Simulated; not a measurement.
in.yaml

```yaml
crystal:
  periodic: [false, false, false]
  atoms:
    - {symbol: B, position_ang: [0.000000, -0.205373, 0.755236]}
    - {symbol: Be, position_ang: [0.000000, 0.076216, -1.140377]}
    - {symbol: H, position_ang: [0.000000, 1.521328, 2.095796]}
basis:
  gaussian: {orbitals: cc-pVDZ}
hamiltonian: {xc: r2scan}
correlation: {active_space: {window: {electrons: 2, orbitals: 2}}}
accuracy: high
scf: {lower_state_search: light}
```

```sh
$ dft run in.yaml --threads 1 --pin off --events-out ev --progress --plain --max-ram 2393MiB
```

Question: One thing in this input was set wrong on purpose, beside settings that are merely unusual. What is the gravest fault, and what does the program do?

Answer: Active space on a functional. How the run ends: refused.
```
Error: invalid value for `correlation.active_space`: it starts from restricted Hartree–Fock orbitals; set hamiltonian.xc: hf without magnetization.spin_polarized
```

Timing: the run behind this (3 atoms in its input) lasted 0.03 s of wall time on one thread of AMD EPYC 7B13. The host was shared, and the program was a development build.
